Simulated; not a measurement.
# Loss of H2O: C2H4FO → C2H2F + H2O

Species: C2H4FO `[O]CCF`, doublet; C2H2F `C=[C]F`, doublet; H2O (water) `O`, singlet. 

Shapes, held fixed at every level: PBE0-D4/def2-TZVP. Flexible molecules stand in one conformer, not always the lowest. Programs: an electronic-structure code. The zero-point and thermal change to 298 K, harmonic and unscaled (PBE0-D4/def2-TZVP), is -8.6 kJ/mol.

Task: Estimate ΔH(298 K) of this reaction.

Result: B2PLYP/def2-TZVPP gives ΔH(298 K) = +64.4 kJ/mol; the levels span +64.4 to +115.1. The median of the levels is +74.0. No measured value is set beside it here. Spin contamination: C2H2F (⟨S²⟩ up to 0.93). Open shells run unrestricted unless RO is named. Core time is wall time times threads, on shared x86 and Arm servers, and rough.

```csv
level,kind,ΔH(298 K) (kJ/mol),core time (sum over the molecules)
HF/def2-SVP,Hartree–Fock,+115.1,–
PBE-D4/def2-TZVPP,GGA,+70.3,16 s
r2SCAN-D4/def2-TZVPP,meta-GGA,+74.0,40 s
B3LYP-D4/def2-TZVPP,global hybrid,+72.8,30 s
BHLYP-D4/def2-TZVPP,global hybrid,+95.5,23 s
wB97M-V/def2-TZVPP,range-separated hybrid,+79.3,57 s
B2PLYP/def2-TZVPP,double hybrid,+64.4,27 s
```

Cost: 24 timed runs behind this (inputs of 3 to 8 atoms) took 0.15 to 49 s of wall time each (median 2.1 s), on 2 to 4 threads (processor not recorded). Among them: BHLYP-D4/def2-TZVPP single point (3 runs), 0.25 to 4.8 s each; PBE0-D4/def2-TZVP vibrational analysis (3 runs), 0.8 to 49 s each. This isn't a like-for-like benchmark. The program was a development build.
